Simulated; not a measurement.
## Molecular dynamics of C$_{4}$H$_{5}$F

The input (input.yaml):

```yaml
crystal:
  periodic: [false, false, false]
  atoms:
    - { symbol: C, position_ang: [-1.481973, -0.673241, -0.910212] }
    - { symbol: C, position_ang: [-0.657959, -0.36497, 0.114871] }
    - { symbol: C, position_ang: [0.657261, 0.342216, -0.066539] }
    - { symbol: C, position_ang: [1.493232, 0.65185, 0.970198] }
    - { symbol: F, position_ang: [0.974872, 0.665161, -1.366751] }
    - { symbol: H, position_ang: [-2.44099, -1.191793, -0.754259] }
    - { symbol: H, position_ang: [-1.215986, -0.411699, -1.948141] }
    - { symbol: H, position_ang: [-0.916928, -0.623648, 1.157423] }
    - { symbol: H, position_ang: [2.448973, 1.169529, 0.805656] }
    - { symbol: H, position_ang: [1.222496, 0.385495, 2.000654] }
basis:
  gaussian: { orbitals: STO-3G }
hamiltonian:
  xc: pbe
  dispersion: d4
md:
  timestep: 0.5
  n_steps: 600
  ensemble: nvt_langevin
  temperature: 400.0
  initial_velocities: maxwell_boltzmann
  seed: 512622
  friction: 0.005
scf:
  lower_state_search: "off"
```

Command:

```bash
$ dft run input.yaml --threads 1 --pin off --max-ram 2048MiB --backend cpu --events-out ev --progress --plain --runs-dir out
```

It starts from a relaxed structure.

Output, in part (step lines, the closing report, with atoms numbered from 0):

```
md step     0: t =     0.00 fs  T =   360.0 K  F+E_penalty+E_count = -6845.82387635 eV  E_kin = 0.465336 eV  (13 SCF iters)
md step     1: t =     0.50 fs  T =   345.5 K  F+E_penalty+E_count = -6845.81112562 eV  E_kin = 0.446586 eV  (21 SCF iters)
md step     2: t =     1.00 fs  T =   312.8 K  F+E_penalty+E_count = -6845.77862863 eV  E_kin = 0.404354 eV  (21 SCF iters)
md step     3: t =     1.50 fs  T =   290.8 K  F+E_penalty+E_count = -6845.73498964 eV  E_kin = 0.375916 eV  (21 SCF iters)
md step     4: t =     2.00 fs  T =   258.6 K  F+E_penalty+E_count = -6845.69107327 eV  E_kin = 0.334245 eV  (21 SCF iters)
md step     5: t =     2.50 fs  T =   236.0 K  F+E_penalty+E_count = -6845.65591478 eV  E_kin = 0.305007 eV  (21 SCF iters)
md step     6: t =     3.00 fs  T =   206.3 K  F+E_penalty+E_count = -6845.63289088 eV  E_kin = 0.266623 eV  (21 SCF iters)
md step     7: t =     3.50 fs  T =   177.9 K  F+E_penalty+E_count = -6845.62196163 eV  E_kin = 0.229900 eV  (21 SCF iters)
[... lines left out ...]
Total energy: -6845.29380929 eV, -251.5599075845 hartree
Atom 0 at     0.193881    -0.735458    -1.231452 Å, force    -0.407041    -1.211145     2.354939 eV/Å
Atom 1 at    -0.340326    -0.280827    -0.022935 Å, force     0.198203     0.527679    -1.689679 eV/Å
Atom 2 at     0.219567     0.974680     0.623287 Å, force     1.252813    -0.176943    -0.437024 eV/Å
Atom 3 at    -0.242964     1.599987     1.729758 Å, force    -2.334688    -1.398603     2.278227 eV/Å
Atom 4 at     1.449233     1.469551     0.177220 Å, force    -0.558967    -0.672324    -0.630645 eV/Å
Atom 5 at    -0.026961    -1.786051    -1.570425 Å, force    -0.291121     0.951020    -0.133232 eV/Å
Atom 6 at     1.131132    -0.314066    -1.648422 Å, force    -0.321313     0.303567     0.093677 eV/Å
Atom 7 at    -1.266231    -0.700016     0.495716 Å, force     1.138717     0.157192    -0.709547 eV/Å
Atom 8 at     0.429622     2.270017     2.277125 Å, force    -0.171914     0.512287    -0.017282 eV/Å
Atom 9 at    -1.154332     1.168229     2.306881 Å, force     1.495312     1.007270    -1.109434 eV/Å
Dipole moment:    -0.023096    -0.137999     0.016582 e Å
```

The steps, from the saved trajectory:

| time (fs) | T (K) | potential energy less start (eV) |
| --- | --- | --- |
| 0 | 360 | 0.000 |
| 10 | 192 | 0.182 |
| 20 | 232 | 0.169 |
| 30 | 142 | 0.310 |
| 40 | 216 | 0.189 |
| 50 | 268 | 0.192 |
| 60 | 318 | 0.169 |
| 70 | 237 | 0.267 |
| 80 | 309 | 0.208 |
| 90 | 286 | 0.244 |
| 100 | 289 | 0.234 |
| 110 | 305 | 0.234 |
| 120 | 294 | 0.212 |
| 130 | 197 | 0.268 |
| 140 | 272 | 0.170 |
| 150 | 331 | 0.201 |
| 160 | 307 | 0.281 |
| 170 | 350 | 0.245 |
| 180 | 452 | 0.199 |
| 190 | 391 | 0.318 |
| 200 | 439 | 0.212 |
| 210 | 365 | 0.313 |
| 220 | 448 | 0.296 |
| 230 | 421 | 0.264 |
| 240 | 395 | 0.375 |
| 250 | 381 | 0.391 |
| 260 | 353 | 0.386 |
| 270 | 444 | 0.330 |
| 280 | 333 | 0.476 |
| 290 | 452 | 0.286 |
| 300 | 230 | 0.530 |

All steps were run. A run of 0.3 ps of so small a system gives no equilibrium averages. Limits of this set-up: minimal basis.

The same pairs are bonded in the first frame and the last. Pairs count as bonded within 1.25 times the sum of covalent radii (0.12 Å more for H–H).

Last frame:

```xyz
10
Properties=species:S:1:pos:R:3
C 0.194 -0.736 -1.232
C -0.340 -0.281 -0.023
C 0.220 0.975 0.623
C -0.243 1.600 1.730
F 1.449 1.470 0.177
H -0.027 -1.786 -1.570
H 1.131 -0.314 -1.648
H -1.266 -0.700 0.496
H 0.430 2.270 2.277
H -1.154 1.168 2.307
```

Time of the run: 7.7 min on 1 thread of Intel(R) Xeon(R) 6975P-C (Granite Rapids) (shared host), peak memory 0.1 GiB.
